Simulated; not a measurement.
Input file for the program: R-CCSD(T)/aug-cc-pVDZ on H2O (SMILES O).

Input:
```yaml
crystal:
  periodic: [false, false, false]
  atoms:
    - {symbol: O, position_ang: [-0.11369052, 0.04845715, -0.30979126]}
    - {symbol: H, position_ang: [0.66019627, -0.16211307, -0.84043802]}
    - {symbol: H, position_ang: [0.09777243, -0.25650983, 0.58883937]}
basis:
  gaussian:
    orbitals: aug-cc-pVDZ
magnetization: {spin_polarized: false}
correlation: {method: ccsd_t, electrons: outside_noble_gas}
scf: {lower_state_search: off}
```

Output:

```
WARN dft: RAYON_NUM_THREADS=2 ignored (pool sized by the plan → 2); use --threads N
Functional definition: HF
these checks for a lower state are left out or cut short: stability, starts, cluster_reference, orbital_swaps, neighbouring_geometries, increment
integrals: 0.01 GiB planned
385 factors; integrals over basis functions are off by at most 7.9e-4 eV
mean field: 0.05 GiB planned
mean field evaluation 1: about -2067.3014 eV, gradient 3.3e1 eV
mean field evaluation 2: about -2067.3007 eV, gradient 3.3e1 eV
mean field evaluation 4: about -2069.1638 eV, gradient 1.5e0 eV
mean field evaluation 8: about -2069.1716 eV, gradient 6.0e-4 eV
mean field -2069.17157904 eV, -76.0406529950 hartree, gradient 2.1e-6 eV, S^2 0.000000; 0 other end points of the search recorded, 0 dependent functions left out
1 core orbitals not correlated
reference -2069.17157904 eV, -76.0406529950 hartree; 4, 4 occupied and 36, 36 virtual orbitals, 385 factors
second order -5.99024085 eV of doubles, -0.00000000 eV of singles
coupled cluster: 0.07 GiB planned
cycle   1  -6.04545611 eV  change   -5.5e-2 eV  update   5.2e-2
cycle   2  -6.16681703 eV  change   -1.2e-1 eV  update   1.4e-2
cycle   3  -6.20335287 eV  change   -3.7e-2 eV  update   7.1e-3
cycle   4  -6.20075093 eV  change    2.6e-3 eV  update   1.2e-3
cycle   5  -6.20047412 eV  change    2.8e-4 eV  update   4.0e-4
cycle   6  -6.20059637 eV  change   -1.2e-4 eV  update   1.1e-4
cycle   7  -6.20055209 eV  change    4.4e-5 eV  update   3.6e-5
cycle   8  -6.20054179 eV  change    1.0e-5 eV  update   1.0e-5
cycle   9  -6.20054183 eV  change   -3.3e-8 eV  update   3.6e-6
perturbative correction -0.14351012 eV, -0.0052738998 hartree
Total energy: -2075.51563099 eV, -76.2737926040 hartree
Checks for a lower state left out: stability, starts, cluster_reference, orbital_swaps, neighbouring_geometries, increment
```

The calculation finished and met its thresholds.

Cost: very roughly 0.3 core-seconds.
